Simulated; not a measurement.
Molecule: CN, charge 0, multiplicity 2. 
Geometry from a B3LYP-D3(BJ)/def2-TZVP optimisation:
```
C
N 1 1.1622
```
Charge 0, spin multiplicity 2.

Quantity: atomisation energy (electronic, to ground-state atoms), in kJ/mol. Correlated levels leave the core frozen unless marked. Open shells are spin-unrestricted. No spin-orbit coupling. No relativistic terms. The coupled-cluster limit lacks core correlation, which all-electron functionals hold. CBS marks a two-point X^-3 extrapolation of the correlation energy; Hartree-Fock from the larger set (for Q and 5 zeta extrapolated as (X+1)exp(-9√X)). The bracket is a focal-point correction in the basis named.

```csv
level,program,atomisation energy (kJ/mol),minus last row
HF/6-31G*,unnamed code,363.7,-381.4
HF/cc-pVQZ,unnamed code,379.7,-365.4
PBE0-D4/def2-TZVP,unnamed code + dftd4,747.9,2.8
PBE0/def2-QZVPP,unnamed code,748.4,3.3
BHLYP-D4/def2-TZVPD,unnamed code + dftd4,659.6,-85.5
r2SCAN0-D4/def2-TZVPD,unnamed code + dftd4,688.7,-56.4
r2SCAN0/def2-TZVPD,unnamed code,688.4,-56.7
MP2/6-31G,unnamed code,523.0,-222.1
"MP2/CBS(def2-TZVPPD,def2-QZVPPD)",unnamed code,704.6,-40.5
"RI-MP2/CBS(def2-TZVPP,def2-QZVPP)",unnamed code,704.6,-40.5
SCS-MP2/def2-SVPD,unnamed code,639.2,-105.9
SCS-MP2/def2-TZVPP,unnamed code,657.9,-87.2
SCS-MP2/aug-cc-pVQZ,unnamed code,681.2,-63.9
CCSD/def2-TZVPPD,unnamed code,676.2,-68.9
CCSD/cc-pVQZ,unnamed code,692.7,-52.4
CCSD/cc-pV5Z,unnamed code,698.9,-46.2
"CCSD/CBS(cc-pVTZ,cc-pVQZ)",unnamed code,704.4,-40.7
CCSD(T)/aug-cc-pVQZ,unnamed code,733.4,-11.7
CCSD(T)/def2-QZVPPD,unnamed code,731.0,-14.1
"RI-MP2/CBS(def2-TZVPPD,def2-QZVPPD)+[CCSD(T)-MP2]/def2-TZVPPD",unnamed code,738.6,-6.5
"CCSD(T)/CBS(cc-pVQZ,cc-pV5Z)",unnamed code,745.1,0.0
```

The UHF reference is spin-contaminated (<S^2> 0.37 over the pure value in the largest basis). The T1 diagnostic of CCSD in the largest basis is 0.086, which is high, so the coupled-cluster rows are less sure than usual.
